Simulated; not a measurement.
A nudged elastic band was laid between two geometries of H6OSi2 (9 atoms, charge 0, multiplicity 1).

Computed with RKS B3LYP-D4/def2-SVP.

```json
{"movable images": "7", "climbing image": "yes", "spring": "5.0 eV/Å²", "optimiser": "quadratic models (default)", "start path": "through a guess of the saddle point", "force threshold": "0.05 eV/Å", "iteration limit": "60", "end points": "relaxed"}
```

Image 0:

```xyz
9
Properties=species:S:1:pos:R:3
Si 0.402 0.055 -0.181
O 0.309 -0.252 1.445
Si -0.553 -0.499 2.839
H -1.529 -1.613 2.656
H 0.398 -0.851 3.929
H -1.297 0.740 3.214
H 1.829 -0.025 -0.598
H -0.127 1.417 -0.482
H -0.392 -0.953 -0.945
```

Image 8:

```xyz
9
Properties=species:S:1:pos:R:3
Si 0.147 0.138 -0.748
O 0.793 -0.219 1.173
Si -0.312 -0.505 2.463
H -1.039 -1.775 2.225
H 0.521 -0.610 3.695
H -1.207 0.669 2.499
H 1.682 -0.597 1.210
H -0.386 1.499 -0.286
H -1.157 -0.582 -0.354
```

Q: What changes between the two ends?

A: Bonds broken: Si1–H7. Bonds formed: O2–H7.

Q: What energy profile does the band end with?

A: The run converged. The highest image is number 5 of 0 to 8, 3.40 eV above the first end and 0.89 eV above the last; the last end lies 2.51 eV above the first. Neighbouring images differ by up to 2.3 eV, so the band resolves the path poorly. A vibrational analysis at the climbing image gives one clearly imaginary mode, 1519i cm⁻¹: a first-order saddle point. The orbitals stay closed-shell, which can raise the energy where a bond breaks towards radicals; this wasn't checked here.

```
image  path coordinate (Å)  energy (eV)  Si1–H7 (Å)  O2–H7 (Å)
    0                 0.00         0.00        1.49       2.56
    1                 0.70         0.00        1.49       2.57
    2                 1.40         0.01        1.49       2.59
    3                 2.10         0.04        1.49       2.54
    4                 2.80         1.12        1.48       1.97
    5                 3.50         3.40        1.66       1.24
    6                 4.11         2.67        2.26       0.97
    7                 4.72         2.53        2.55       0.97
    8                 5.34         2.51        2.59       0.97
```

Q: What is the geometry of the highest image?

A: 
```xyz
9
Properties=species:S:1:pos:R:3
Si 0.247 0.076 -0.528
O 0.589 -0.019 1.360
Si -0.320 -0.542 2.694
H -0.724 -1.963 2.505
H 0.515 -0.413 3.918
H -1.529 0.323 2.782
H 1.251 -0.688 0.546
H 0.222 1.557 -0.791
H -1.208 -0.311 -0.610
```

The run took 2.7 min on 1 thread of AMD EPYC 9R45 96-Core Processor (Zen 5) (shared host), peak memory 0.17 GiB.
